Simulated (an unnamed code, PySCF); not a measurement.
Dimer: CH2O (SMILES C=O) (first 4 atoms) with CH2O (SMILES C=O); geometry from B3LYP-D3(BJ)/def2-TZVP, rigid monomers moved along the line of their centres of mass till C1···O6 is 4.83 Å.
(charge 0, multiplicity 1):
```xyz
8

C      0.434    -0.154    -0.140
O     -0.145     0.898    -0.222
H     -0.100    -1.121    -0.140
H      1.536    -0.216    -0.081
C     -0.027     0.369     4.995
O      0.540    -0.638     4.661
H     -0.191     0.608     6.062
H     -0.405     1.093     4.252
```

Monomers are frozen at their geometry in the pair; levels with a basis set take the counterpoise correction. Rows marked so take none.

Frozen-core correlation. CBS(a, b) extrapolates the correlation energy as X⁻³ and adds the Hartree–Fock energy of set b. Rows in 3-21G, 6-31G* carry no dispersion term and start afresh at each structure (6-31G* with six Cartesian d functions). MP2/6-31G* freezes PySCF's default core.

Run with the unnamed code with Gaussian orbitals; PySCF for 3-21G rows, 6-31G* rows, the dispersion terms. Each number belongs to the level named beside it.

```tsv
level	interaction energy (kJ/mol)
HF/3-21G (no counterpoise)	-3.3
HF/6-31G*	-3.7
HF/6-31G* (no counterpoise)	-3.8
HF/aug-cc-pVTZ	-4.1
PBE-D4/def2-TZVPPD	-3.3
BP86/6-31G* (no counterpoise)	-2.0
B3LYP-D3(BJ)/def2-TZVPPD	-3.4
MP2/6-31G* (no counterpoise)	…
MP2/CBS(aug-cc-pVDZ, aug-cc-pVTZ) + ΔCCSD(T)/aug-cc-pVDZ	-3.4
```

Problem. Some entries are withheld; supply them.

Solution. 
- MP2/6-31G* (no counterpoise), interaction energy (kJ/mol): -2.6
